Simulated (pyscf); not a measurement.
**Addition across a multiple bond or ene-type step: HB=NH + CH₄ → H₂B–NH–CH₃**

Gas phase, singlet surface, charge 0. Bonds broken: C5–H6. Bonds formed: B1–H6, N2–C5. Structures and frequencies: ωB97X-D3(BJ)/def2-SVP in PySCF. Correlated levels are frozen-core, on RHF or UHF. ΔMP2 is the change of the MP2 total energy from the triple- to the quadruple-zeta basis.

Transition state (Å):

```xyz
9

B     -1.3485    -0.8143     0.5958
N     -2.0102    -0.1261    -0.3037
H     -1.5936    -1.6137     1.4685
H     -2.8934     0.1107    -0.7234
C      0.1480     0.7328    -0.9187
H     -0.0419    -0.5278     0.4899
H     -0.3261     1.1931    -0.0682
H     -0.1142    -0.2334    -1.3157
H      0.8607     1.3452    -1.4979
```

One imaginary mode, 1075i cm⁻¹; descent along it reached the two sides named, in the forms told below.

```json
[
 {"bond": "C5–H6", "change": "breaks", "reactant side (Å)": "1.100", "saddle": "1.900", "product side": "2.8"},
 {"bond": "B1–H6", "change": "forms", "reactant side (Å)": "3.4", "saddle": "1.342", "product side": "1.213"},
 {"bond": "N2–C5", "change": "forms", "reactant side (Å)": "3.7", "saddle": "2.403", "product side": "1.457"}
]
```

Electronic energies relative to the separated reactants (kcal/mol):

```tsv
level	barrier	reaction energy	reverse barrier
ωB97X-D3(BJ)/def2-TZVP	100.0	-18.0	118.0
PBE/def2-TZVP	83.2	-15.6	98.8
r²SCAN/def2-TZVP	88.6	-16.1	104.8
B3LYP-D3(BJ)/def2-TZVP	91.6	-14.9	106.5
PBE0-D3(BJ)/def2-TZVP	92.0	-19.4	111.5
M06-2X/def2-TZVP	99.9	-16.8	116.8
ωB97M-D3(BJ)/def2-TZVP	98.5	-15.1	113.6
HF/def2-TZVP	121.0	-15.3	136.4
MP2/def2-QZVPP	101.6	-13.3	114.9
CCSD/def2-TZVPP	101.0	-15.2	116.2
CCSD(T)/def2-TZVPP	92.6	-14.6	107.3
CCSD(T)/def2-TZVPP + ΔMP2(QZVPP)	92.5	-14.5	107.0
```

With CCSD(T)/def2-TZVPP + ΔMP2(QZVPP) energies and thermal terms (ideal gas, 1 atm, RRHO with modes under 100 cm⁻¹ raised to 100, one conformer, R ln 2 for rigid chiral ones), in kcal/mol:

```csv
T (K),ΔH‡,ΔG‡,ΔH,ΔG
298,90.1,98.8,-12.0,-3.0
600,90.3,107.7,-12.4,+6.3
900,91.0,116.2,-12.1,+15.7
1200,91.6,124.5,-11.4,+24.8
```

On the product side the descent ends 1.5 kcal/mol over the lowest minimum found and 116.5 kcal/mol under the saddle at ωB97X-D3(BJ). From the product side, [H₂B–NH]• + CH₃• lies, by one bond made or cut, 12.3 kcal/mol under this saddle at ωB97M-D3(BJ). The same reactants have a lower exit, to H₃C–BH–NH₂ (barrier +47.7 kcal/mol at ωB97M-D3(BJ), against +98.5 kcal/mol here). H₂B–NH–CH₃ lies 17.9 kcal/mol over its isomer H₃C–BH–NH₂, and others may lie lower still (electronic energy, ωB97M-D3(BJ)). One saddle was located; it need not be the lowest between these sides. The saddle's closed-shell solution is unstable to symmetry breaking, while those of the reactants and the product are stable. The saddle and all barriers here thus belong to the restricted closed-shell surface, and a lower, open-shell path may exist. The CCSD(T) − MP2 part came from the unnamed code, without density fitting, on the same reference. The largest closed-shell T1 diagnostic is 0.046, which may signal static correlation.
